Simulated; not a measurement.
Program: an electronic-structure code.

input.yaml

```yaml
crystal:
  periodic: [false, false, false]
  atoms:
    - { symbol: C, position_ang: [-0.633518, 0.372604, -0.091825] }
    - { symbol: B, position_ang: [0.7189, -0.420887, 0.034386] }
    - { symbol: S, position_ang: [1.481091, -0.914046, 1.520539] }
    - { symbol: H, position_ang: [-1.335957, -0.217189, -0.704978] }
    - { symbol: H, position_ang: [-0.447931, 1.303496, -0.654194] }
    - { symbol: H, position_ang: [-1.116722, 0.622986, 0.862003] }
    - { symbol: H, position_ang: [1.334139, -0.746975, -0.965941] }
magnetization:
  spin_polarized: true
  initial_magnetization: 1
basis:
  gaussian: { orbitals: def2-SVP }
hamiltonian:
  xc: pbe0
md:
  timestep: 0.5
  n_steps: 25
  ensemble: nvt_nose_hoover
  temperature: 3000.0
  initial_velocities: maxwell_boltzmann
  seed: 152197
  masses: [{ species: C, mass: 0.0 }]
```

Command:

```bash
$ dft run input.yaml --threads 1 --pin off --max-ram 2048MiB --backend cpu --events-out ev --progress --plain --runs-dir out
```

What does the program answer?

The input was rejected before any iteration.

```
Error: invalid value for `md.masses[].mass`: must be finite and > 0; got 0 u
```

Cost: the PBE0/def2-SVP dynamics run behind this (7 atoms in its input) lasted 0.03 s of wall time on one thread of Arm Neoverse V1. The host was shared, so the time is rough. The program was a development build.
